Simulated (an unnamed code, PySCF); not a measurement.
Dimer: H2O (SMILES O) (first 3 atoms) with ClF (SMILES FCl); geometry from B3LYP-D3(BJ)/def2-TZVP.
(charge 0, multiplicity 1):
```
atom    x (Å)    y (Å)    z (Å)
----  -------  -------  -------
O     -0.3291   0.4642   0.0271
H     -0.7149  -0.3333  -0.3545
H      0.5468   0.5502  -0.3677
F      0.3884  -0.5025   3.9660
Cl     0.0851  -0.0926   2.3757
```

Quantity: the interaction energy.

Monomers are frozen at their geometry in the pair; levels with a basis set take the counterpoise correction.

Correlated levels freeze the cores. CBS(a, b) extrapolates the correlation energy as X⁻³ and adds the Hartree–Fock energy of set b.

Programs: unnamed code; PySCF for the dispersion terms.

Costs are ratios of core time to PBE/def2-TZVPPD (roughly 2.9 s), for whole runs (searches for the state included, and forces where a run took them) on one shared machine, so rough; each difference counts from -5.37 kcal/mol (MP2/CBS(aug-cc-pV(T+d)Z, aug-cc-pV(Q+d)Z) + ΔCCSD(T)/aug-cc-pV(T+d)Z, a level with limits of its own).

```json
[
 {"level": "revPBE/def2-TZVPPD", "basis functions": "165", "cost": "×1"},
 {"level": "BLYP-D3(BJ)/def2-TZVPPD", "basis functions": "165", "cost": "×1"},
 {"level": "PBE/def2-TZVPPD", "basis functions": "165", "cost": "×1"},
 {"level": "PBE0-D3(BJ)/def2-TZVPPD", "basis functions": "165", "cost": "×1"},
 {"level": "B3LYP-D3(BJ)/def2-TZVPPD", "basis functions": "165", "cost": "×1"},
 {"level": "r2SCAN/def2-TZVPPD", "basis functions": "165", "cost": "×2"},
 {"level": "r2SCAN-D3(BJ)/def2-TZVPPD", "basis functions": "165", "cost": "×2"},
 {"level": "BHLYP/def2-TZVPPD", "basis functions": "165", "cost": "×2"},
 {"level": "B2PLYP-D3(BJ)/def2-TZVPPD", "basis functions": "165", "cost": "×2"},
 {"level": "MP2/aug-cc-pV(Q+d)Z", "basis functions": "341", "cost": "×3"},
 {"level": "CCSD(T)/aug-cc-pV(D+d)Z", "basis functions": "96", "cost": "×4"},
 {"level": "CCSD(T)/aug-cc-pV(T+d)Z", "basis functions": "193", "cost": "×40"}
]
```

**Question.** What does the step from CCSD(T)/aug-cc-pV(D+d)Z to CCSD(T)/aug-cc-pV(T+d)Z cost and buy?

**Answer.** 96 to 193 functions, cost ×10 (rough); the difference goes from 1.42 to 0.64 kcal/mol.

Each difference (kcal/mol): revPBE/def2-TZVPPD 0.16; BLYP-D3(BJ)/def2-TZVPPD -1.95; PBE/def2-TZVPPD -2.49; PBE0-D3(BJ)/def2-TZVPPD -1.75; B3LYP-D3(BJ)/def2-TZVPPD -1.44; r2SCAN/def2-TZVPPD -2.99; r2SCAN-D3(BJ)/def2-TZVPPD -3.18; BHLYP/def2-TZVPPD -0.10; B2PLYP-D3(BJ)/def2-TZVPPD -0.65; MP2/aug-cc-pV(Q+d)Z -0.43; CCSD(T)/aug-cc-pV(D+d)Z 1.42; CCSD(T)/aug-cc-pV(T+d)Z 0.64.
